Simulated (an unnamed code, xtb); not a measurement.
One start relaxed at several levels (xtb for GFN2-xTB, else the unnamed code in def2-TZVP; correlated levels with the program's default frozen cores; the unnamed code runs restricted): C2H2, start arrangement: twisted.

```xyz
4

C      0.0171    -0.7261    -0.4201
C      0.4869     0.2696     0.6279
H     -0.1484    -0.2245    -1.3501
H     -0.3558     0.6812     1.1422
```
Charge 0, spin multiplicity 1.

Bonds are judged by distance (1.2 times the sum of covalent radii, 1.32 for bridging hydrogen, 1.5 where pieces are held stiffly; atoms across a flat four-ring of two O, N, S or halogen bridges, and doubly bridged s-block atoms, are not joined).

| level | first stationary point | lowering from it (kcal/mol) | final structure | point group | C–C bonds (Å) | C–H bonds (Å) | lowest mode (cm⁻¹) | rough cost (core-s, shared machine) |
|---|---|---|---|---|---|---|---|---|
| GFN2-xTB | minimum | 0.0 | network as at the start; a linear chain H–C–C–H C#C | D∞h | 1.194 | 1.050 | 492 | - |
| HF | minimum | 0.0 | network as at the start; a linear chain H–C–C–H C#C | D∞h | 1.180 | 1.055 | 797 | 7 |
| r2SCAN | minimum | 0.0 | network as at the start; a linear chain H–C–C–H C#C | D∞h | 1.199 | 1.064 | 603 | 10 |
| MP2 | minimum | 0.0 | network as at the start; a linear chain H–C–C–H C#C | D∞h | 1.212 | 1.064 | 563 | 10 |
| CCSD(T) | minimum | 0.0 | network as at the start; a linear chain H–C–C–H C#C | D∞h | 1.210 | 1.066 | 556 | 100 |
